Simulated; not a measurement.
## B₃H⁺, quartet: the ladder up to UCCSDT(Q)

Geometry: that of the B3H, triplet, kept fixed.

```xyz
4

B     0.0000   -0.7965   -0.3466
B     0.0000    0.0620    0.9505
B     0.0000    0.6858   -0.7941
H     0.0000    0.5228    2.0401
```

Basis cc-pVDZ. Only valence electrons are correlated (noble-gas cores frozen), which leaves 9 electrons in 44 orbitals. Prefix R: restricted or restricted open-shell reference; prefix U: unrestricted.

Full CI isn't at hand for all of this; UCCSDT(Q) serves as the reference, and is uncertain by about the last step of the cluster series. The frozen core follows each run's orbitals, which can shift R against U totals by a few meV.

For open shells CISD is restricted-active-space CI with the open shells as a complete middle space.

```
UHF ⟨S²⟩                          : 3.809
T1 diagnostic (RCCSD)             : 0.0451
largest doubles amplitude (RCCSD) : 0.056
T1 diagnostic (UCCSD)             : 0.0328
```

```csv
level,E − E(UCCSDT(Q)) (mEh),share of correlation (%),wall time
RHF,202.39,0.00,–
UHF,195.31,3.50,–
RMP2,44.11,78.21,–
UMP2,45.42,77.56,–
CISD,22.65,88.81,3.5 s
RCCSD,11.34,94.39,–
UCCSD,11.08,94.53,–
RCCSD(T),2.44,98.79,1.9 s
UCCSD(T),2.51,98.76,1.3 s
BCCD(T),2.49,98.77,2.2 s
RCCSDT,0.63,99.69,–
UCCSDT,0.58,99.72,–
RCCSDT(Q),0.06,99.97,26 s
```

The correlation energy at UCCSDT(Q), counted from RHF, is -5.507 eV. That run took 22 s on 1 thread of Arm Neoverse V2, shared host.

Times hold each run's SCF and search for its determinant on a shared host, so for small cases they say little of a method's own cost; they ran on 1 thread of Arm Neoverse V2.
